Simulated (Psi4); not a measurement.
# B3LYP/pcseg-3 (density fitting, sweep point 4) run of BH3O2 (SMILES OBO)

Aim: the vertical singlet–triplet gap of BH3O2 at B3LYP/pcseg-3 (density fitting, sweep point 4), from 2 runs. 

Program for the calculation: Psi4 1.11.

## 1. Starting point

The species is BH3O2 (6 atoms), meant as a singlet with charge 0. As SMILES, `OBO`. The coordinates come from a PBE0-D4/def2-TZVP relaxation. This is one conformer, not always the lowest.

Bond lengths: O1–B2 1.356 Å, B2–O3 1.356 Å, O1–H4 0.958 Å, B2–H5 1.204 Å, O3–H6 0.958 Å. Angles: O1–B2–O3 116.8°, O1–B2–H5 121.6°, O3–B2–H5 121.6°, B2–O1–H4 112.7°, B2–O3–H6 112.7°.

## 2. The energy at B3LYP/pcseg-3 (density fitting, sweep point 4)

File calc.in:

```
memory 1.6 GB

molecule {
  0 1
  O     -1.176200    -0.524500    -0.251800
  B      0.049500     0.028100    -0.072900
  O      0.580600    -0.053800     1.172500
  H     -1.494700    -0.433500    -1.150600
  H      0.637800     0.565600    -0.976100
  H      1.445200     0.354100     1.232800
  symmetry c1
}

set {
  basis                pcseg-3
  puream               true
  scf_type             df
  dft_radial_points    99
  dft_spherical_points 590
}

result, w = energy('b3lyp', return_wfn=True)
```

Launch:

```sh
$ psi4 calc.in calc.out -n 1
```

calc.out:

```text
Psi4 1.11 release

   => Loading Basis Set <=

    Name: PCSEG-3
    Role: ORBITAL
    Keyword: BASIS

         ---------------------------------------------------------
                                   SCF
                              RKS Reference
                        1 Threads,   1525 MiB Core
         ---------------------------------------------------------

  ==> Geometry <==

    Molecular point group: c1
    Full point group: C1

    Geometry (in Angstrom), charge = 0, multiplicity = 1:

       Center              X                  Y                   Z               Mass
    ------------   -----------------  -----------------  -----------------  -----------------
         O           -0.993926393156    -0.340883878075    -0.534770583790    15.994914619570
         B            0.231773606844     0.211716121925    -0.355870583790    11.009305360000
         O            0.762873606844     0.129816121925     0.889529416210    15.994914619570
         H           -1.312426393156    -0.249883878075    -1.433570583790     1.007825032230
         H            0.820073606844     0.749216121925    -1.259070583790     1.007825032230
         H            1.627473606844     0.537716121925     0.949829416210     1.007825032230

  Running in c1 symmetry.

  Rotational constants: A =      2.30304  B =      0.33575  C =      0.29303 [cm^-1]
  Rotational constants: A =  69043.34606  B =  10065.47797  C =   8784.78839 [MHz]
  Nuclear repulsion =   66.705244531398947

  Charge       = 0
  Multiplicity = 1
  Electrons    = 24
  Nalpha       = 12
  Nbeta        = 12

  ==> Algorithm <==

  SCF Algorithm Type is DF.
  DIIS enabled.
  MOM disabled.
  Fractional occupation disabled.
  Guess Type is SAD.
  Energy threshold   = 1.00e-06
  Density threshold  = 1.00e-06
  Integral threshold = 1.00e-12

  ==> Primary Basis <==

  Basis Set: PCSEG-3
    Blend: PCSEG-3
    Number of shells: 81
    Number of basis functions: 279
    Number of Cartesian functions: 342
    Spherical Harmonics?: true
    Max angular momentum: 4

  ==> DFT Potential <==

   => LibXC <=

    Version 7.1.2

   => Composite Functional: B3LYP <=

    B3LYP Hyb-GGA Exchange-Correlation Functional

    Deriv               =              1
    GGA                 =           TRUE
    Meta                =          FALSE

    Exchange Hybrid     =           TRUE
    MP2 Hybrid          =          FALSE

   => Exchange Functionals <=

    0.0800   Slater exchange
    0.7200         Becke 88

   => Exact (HF) Exchange <=

    0.2000               HF

   => Correlation Functionals <=

    0.1900   Vosko, Wilk & Nusair (VWN5_RPA)
    0.8100   Lee, Yang & Parr

   => LibXC Density Thresholds  <==

    XC_HYB_GGA_XC_B3LYP:  1.00E-15

   => Molecular Quadrature <=

    Radial Scheme          =       TREUTLER
    Pruning Scheme         =           NONE
    Nuclear Scheme         =       TREUTLER

    Blocking Scheme        =         OCTREE
    BS radius alpha        =              1
    Pruning alpha          =              1
    Radial Points          =             99
    Spherical Points       =            590
    Total Points           =         338652
    Total Blocks           =           2489
    Max Points             =            256
    Max Functions          =            269
    Weights Tolerance      =       1.00E-15

   => Loading Basis Set <=

    Name: (PCSEG-3 AUX)
    Role: JKFIT
    Keyword: DF_BASIS_SCF

  ==> Integral Setup <==

  DFHelper Memory: AOs need 0.176 GiB; user supplied 0.176 GiB.
  SCF_SUBTYPE=INCORE selected. In-core MEM_DF algorithm will be used.
  Using in-core AOs.

  ==> MemDFJK: Density-Fitted J/K Matrices <==

    J tasked:                   Yes
    K tasked:                   Yes
    wK tasked:                   No
    Memory [MiB]:               179
    Algorithm:                 Core
    Schwarz Cutoff:           1E-12
    Mask sparsity (%):       3.2168
    Fitting Condition:        1E-10

   => Auxiliary Basis Set <=

  Basis Set: (PCSEG-3 AUX)
    Blend: DEF2-UNIVERSAL-JKFIT
    Number of shells: 93
    Number of basis functions: 283
    Number of Cartesian functions: 335
    Spherical Harmonics?: true
    Max angular momentum: 4

  Cached 33.3% of DFT collocation blocks in 0.669 [GiB].

  Minimum eigenvalue in the overlap matrix is 5.8191020884E-05.
  Reciprocal condition number of the overlap matrix is 6.6357441954E-06.
    Using symmetric orthogonalization.

  ==> Pre-Iterations <==

  SCF Guess: Superposition of Atomic Densities via on-the-fly atomic UHF (no occupation information).

   -------------------------
    Irrep   Nso     Nmo
   -------------------------
     A        279     279
   -------------------------
    Total     279     279
   -------------------------

  ==> Iterations <==

                           Total Energy        Delta E     RMS |[F,P]|

   @DF-RKS iter SAD:  -176.58097394798290   -1.76581e+02   0.00000e+00
   @DF-RKS iter   1:  -176.96299023614827   -3.82016e-01   3.52931e-03 DIIS/ADIIS
   @DF-RKS iter   2:  -176.27473244639916    6.88258e-01   5.91055e-03 DIIS/ADIIS
   @DF-RKS iter   3:  -177.30017381536487   -1.02544e+00   3.71498e-04 DIIS/ADIIS
   @DF-RKS iter   4:  -177.30429723135018   -4.12342e-03   1.50617e-04 DIIS/ADIIS
   @DF-RKS iter   5:  -177.30509051933009   -7.93288e-04   2.29986e-05 DIIS
   @DF-RKS iter   6:  -177.30510928242100   -1.87631e-05   4.17878e-06 DIIS
   @DF-RKS iter   7:  -177.30510972739199   -4.44971e-07   3.13744e-07 DIIS
  Energy and wave function converged.

  ==> Post-Iterations <==

   Electrons on quadrature grid:
      Ntotal   =   24.0000002236 ; deviation = 2.236e-07

    Orbital Energies [Eh]
    ---------------------

    Doubly Occupied:

       1A    -19.145204     2A    -19.145181     3A     -6.787585
       4A     -1.047268     5A     -1.020891     6A     -0.598601
       7A     -0.503988     8A     -0.474943     9A     -0.403686
      10A     -0.399551    11A     -0.335847    12A     -0.330876

    Virtual:

      13A     -0.006836    14A      0.002563    15A      0.010433
      16A      0.034093    17A      0.061472    18A      0.081647
      19A      0.108476    20A      0.118614    21A      0.152780
      22A      0.170287    23A      0.181168    24A      0.184067
      25A      0.208748    26A      0.220372    27A      0.234796
      28A      0.270179    29A      0.271362    30A      0.288272
      31A      0.299366    32A      0.331795    33A      0.337394
      34A      0.368629    35A      0.373153    36A      0.377248
      37A      0.426554    38A      0.453275    39A      0.502325
      40A      0.510181    41A      0.530680    42A      0.580985
      43A      0.599576    44A      0.619678    45A      0.669960
      46A      0.677069    47A      0.682577    48A      0.717890
      49A      0.731126    50A      0.774660    51A      0.806505
      52A      0.861746    53A      0.863464    54A      0.885759
      55A      0.895414    56A      0.901820    57A      0.925011
      58A      0.929339    59A      0.976410    60A      0.983977
      61A      1.009889    62A      1.043133    63A      1.048258
      64A      1.092561    65A      1.124803    66A      1.133853
      67A      1.190528    68A      1.205769    69A      1.281646
      70A      1.282309    71A      1.298839    72A      1.350667
      73A      1.484739    74A      1.514718    75A      1.563533
      76A      1.566840    77A      1.599379    78A      1.610774
      79A      1.617274    80A      1.642391    81A      1.799610
      82A      1.853574    83A      1.881571    84A      1.939188
      85A      1.949416    86A      1.974288    87A      2.028708
      88A      2.053651    89A      2.066658    90A      2.133437
      91A      2.171375    92A      2.172645    93A      2.180523
      94A      2.219500    95A      2.303154    96A      2.326253
      97A      2.329746    98A      2.335082    99A      2.355202
     100A      2.397398   101A      2.444787   102A      2.504581
     103A      2.522232   104A      2.583232   105A      2.617433
     106A      2.632717   107A      2.733892   108A      2.734556
     109A      2.740980   110A      2.909408   111A      2.947714
     112A      2.962960   113A      2.978005   114A      3.017493
     115A      3.035809   116A      3.041425   117A      3.118659
     118A      3.220030   119A      3.226175   120A      3.250697
     121A      3.429368   122A      3.459688   123A      3.470166
     124A      3.475100   125A      3.561832   126A      3.565873
     127A      3.607315   128A      3.674937   129A      3.698827
     130A      3.776077   131A      3.858146   132A      3.946054
     133A      3.989443   134A      4.024699   135A      4.063936
     136A      4.135123   137A      4.250674   138A      4.270677
     139A      4.301440   140A      4.311618   141A      4.331006
     142A      4.420859   143A      4.445386   144A      4.674399
     145A      4.780332   146A      4.813772   147A      4.953277
     148A      5.023023   149A      5.027315   150A      5.083405
     151A      5.092439   152A      5.140333   153A      5.255317
     154A      5.310908   155A      5.389306   156A      5.589129
     157A      5.681940   158A      5.722100   159A      5.757758
     160A      5.838038   161A      5.982322   162A      6.065604
     163A      6.290684   164A      6.355359   165A      6.474623
     166A      6.495347   167A      6.594685   168A      6.601123
     169A      6.623928   170A      6.779338   171A      6.815848
     172A      6.902873   173A      6.933889   174A      6.937758
     175A      6.984479   176A      7.023195   177A      7.098700
     178A      7.108197   179A      7.139439   180A      7.250389
     181A      7.327443   182A      7.346297   183A      7.350108
     184A      7.356906   185A      7.454026   186A      7.483945
     187A      7.534736   188A      7.569146   189A      7.659724
     190A      7.685314   191A      7.748914   192A      7.779471
     193A      7.799707   194A      7.853118   195A      7.903943
     196A      8.016387   197A      8.098770   198A      8.267695
     199A      8.339946   200A      8.385051   201A      8.433694
     202A      8.508064   203A      8.611823   204A      8.685420
     205A      8.695793   206A      8.717835   207A      8.819718
     208A      8.989866   209A      8.992475   210A      9.079208
     211A      9.272753   212A      9.318285   213A      9.321474
     214A      9.454821   215A      9.500902   216A      9.504000
     217A      9.533516   218A      9.686650   219A      9.734080
     220A      9.814151   221A      9.860787   222A      9.867394
     223A      9.909246   224A      9.909390   225A      9.957774
     226A      9.980196   227A      9.995325   228A     10.059595
     229A     10.173327   230A     10.190367   231A     10.201065
     232A     10.215642   233A     10.218817   234A     10.303015
     235A     10.330276   236A     10.393791   237A     10.569892
     238A     10.750235   239A     10.826260   240A     10.867013
     241A     10.888563   242A     11.034547   243A     11.069699
     244A     11.228492   245A     11.329111   246A     11.634288
     247A     11.836959   248A     12.103400   249A     12.828379
     250A     12.831264   251A     12.992924   252A     13.069697
     253A     13.291574   254A     13.330936   255A     13.426949
     256A     14.082310   257A     14.177322   258A     19.266056
     259A     19.428131   260A     19.521054   261A     19.542471
     262A     19.627215   263A     19.674144   264A     19.717743
     265A     19.770388   266A     19.819113   267A     20.312037
     268A     22.114924   269A     22.163703   270A     22.192652
     271A     22.205557   272A     22.349984   273A     22.421175
     274A     22.595255   275A     22.716724   276A     23.254691
     277A     23.363511   278A     44.370793   279A     44.547121

    Final Occupation by Irrep:
              A
    DOCC [    12 ]
    NA   [    12 ]
    NB   [    12 ]

  @DF-RKS Final Energy:  -177.30510972739199

   => Energetics <=

    Nuclear Repulsion Energy =             66.7052445313989466
    One-Electron Energy =                -374.5894931824892637
    Two-Electron Energy =                 148.7333197832004998
    DFT Exchange-Correlation Energy =     -18.1541808595021763
    Empirical Dispersion Energy =           0.0000000000000000
    VV10 Nonlocal Energy =                  0.0000000000000000
    Total Energy =                       -177.3051097273919936

Computation Completed

Properties will be evaluated at   0.000000,   0.000000,   0.000000 [a0]

Properties computed using the SCF density matrix

 Multipole Moments:

 ------------------------------------------------------------------------------------
     Multipole            Electronic (a.u.)      Nuclear  (a.u.)        Total (a.u.)
 ------------------------------------------------------------------------------------

 L = 1.  Multiply by 2.5417464519 to convert [e a0] to [Debye]
 Dipole X            :         -0.4125242            0.8419988            0.4294746
 Dipole Y            :         -0.3769392            0.7692828            0.3923436
 Dipole Z            :          0.6332309           -1.2927503           -0.6595194
 Magnitude           :                                                    0.8794019

 ------------------------------------------------------------------------------------

	total time  =         22 seconds =       0.37 minutes

    Psi4 run time: 0:00:22.49
```

Wall time 23 s (1 thread of AMD EPYC 9R14 (Zen 4), shared host); peak memory 1.1 GiB.

(Part 1 of 2 ends here.)
